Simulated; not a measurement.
The structure below was handed to an optimiser as a first guess. C6H6 (intended: SMILES C12C3C1C4C2C34), flat start with 0.12 A of noise.

```xyz
12

C     -0.7589    -0.6982    -0.0617
C     -0.7477     0.7607    -0.0975
C     -1.8944    -0.0680    -0.2641
C      2.1490     0.0586    -0.1501
C      0.6492    -0.8327    -0.0325
C      0.8422     0.9382     0.0023
H     -1.1499    -1.8460     0.1696
H     -1.3483     1.8204    -0.0363
H     -3.1054    -0.1386     0.1807
H      3.2679    -0.0094     0.2255
H      1.0615    -1.8134     0.0155
H      1.0350     1.8283     0.0485
```
Charge 0, spin multiplicity 1.

Calculation: PBE0-D3(BJ)/def2-TZVP, restricted.

After 8 energy evaluations the energy has fallen by 18.89 eV and it rearranges, SMILES c1ccccc1. Against the intended bonding: No longer counted as bonds: C1–C2 (1.46 → 2.40 Å), C3–C4 (4.05 → 2.78 Å) (as at the start), C5–C6 (1.78 → 2.40 Å). The end point (D6h): minimum.

Final geometry:
```xyz
12

C     -0.6731    -1.2132     0.0171
C     -0.7141     1.1893    -0.0293
C     -1.3873    -0.0239    -0.0122
C      1.3873     0.0239     0.0122
C      0.7141    -1.1893     0.0293
C      0.6732     1.2132    -0.0171
H     -1.1991    -2.1611     0.0304
H     -1.2721     2.1185    -0.0523
H     -2.4712    -0.0426    -0.0216
H      2.4712     0.0426     0.0218
H      1.2721    -2.1185     0.0521
H      1.1991     2.1611    -0.0306
```

The intended structure (SMILES C12C3C1C4C2C34) lies 4.77 eV higher at this level. Bonds are judged by distance (1.2 times the sum of covalent radii, 1.32 for bridging hydrogen, 1.5 where pieces are held stiffly; atoms across a flat four-ring of two O, N, S or halogen bridges, and doubly bridged s-block atoms, are not joined).
